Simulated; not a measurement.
Born–Oppenheimer molecular dynamics of BH$_{4}$N (6 atoms, charge 0, multiplicity 1). It starts at the highest image of a converged band. Of that band: The profile has 2 maxima (images 3, 5) with wells between them (image 4): this band takes more than one step, which may be the mechanism or a detour left from its start path. Neighbouring images differ by up to 2.2 eV, so the band resolves the path poorly. A vibrational analysis at the climbing image gives one clearly imaginary mode, 1315i cm⁻¹: a first-order saddle point.

The calculation used RKS PBE0-D4/def2-SVPD.

- ensemble: NVE (velocity Verlet)
- time step: 0.5 fs
- steps asked: 200
- starting velocities drawn for: 300 K
- seed: 3991

First frame:

```xyz
6
Properties=species:S:1:pos:R:3
B 0.241 0.508 -0.111
N 0.808 -0.018 1.199
H 0.313 -0.591 1.907
H 1.590 0.484 1.611
H 1.387 -0.414 0.286
H -0.875 0.031 -0.204
```

How far do the bonds stretch over the last three quarters of this one trajectory? (Pairs bonded in most of those frames.)


```tsv
bond	mean (Å)	spread (Å)	shortest	longest
B1–N2	1.719	0.105	1.55	1.87
B1–H6	1.246	0.028	1.19	1.29
N2–H3	1.023	0.010	1.00	1.04
N2–H4	1.024	0.009	1.01	1.05
N2–H5	1.035	0.018	1.00	1.07
```

Mean temperature of the second half: 536 K. The conserved energy stayed within 0.14 meV per atom of its start (net change -0.041 meV per atom), so the integration is sound. The kinetic energy rose, since the run started high on the potential surface and went downhill. A run of 0.1 ps of so small a system gives no equilibrium averages. The orbitals stay closed-shell, which can raise the energy where a bond breaks towards radicals; this wasn't checked here.

Run time: 3.2 min on 1 thread of Arm Neoverse V2, with other jobs on the host, peak memory 0.11 GiB.
